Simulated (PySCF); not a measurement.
Donors bound to Al(Cl)3. Isolated molecules, 0 K electronic values unless said otherwise. One relaxed conformer stands for each flexible species; it need not be the lowest. Strings in code marks are SMILES.

All values below come from PySCF 2.14.0 with TPSSh-D3(BJ)/def2-TZVP // PBE0-D3(BJ)/def2-SVP. All candidates: neutral, multiplicity 1. Excitations are Tamm–Dancoff values on a coarser integration grid. The basis has no diffuse functions, so Rydberg states are missing or too high.

```
Item                   Value
-------------------  -------
S1 excitation (TDA)  6.48 eV
HOMO–LUMO gap        7.00 eV
dipole moment         0.00 D
```

Task: Name which member has these values.
A) `CO`
B) `c1ccncc1`
C) `[Cl][Al]([Cl])[Cl]`
D) [Al(Cl)3(N(CH3)3)]

Result: C, `[Cl][Al]([Cl])[Cl]`. The others give [Al(Cl)3(N(CH3)3)]: 7.42 eV, 7.84 eV, 6.40 D; `c1ccncc1`: 4.78 eV, 5.32 eV, 2.18 D; `CO`: 7.10 eV, 7.78 eV, 1.62 D
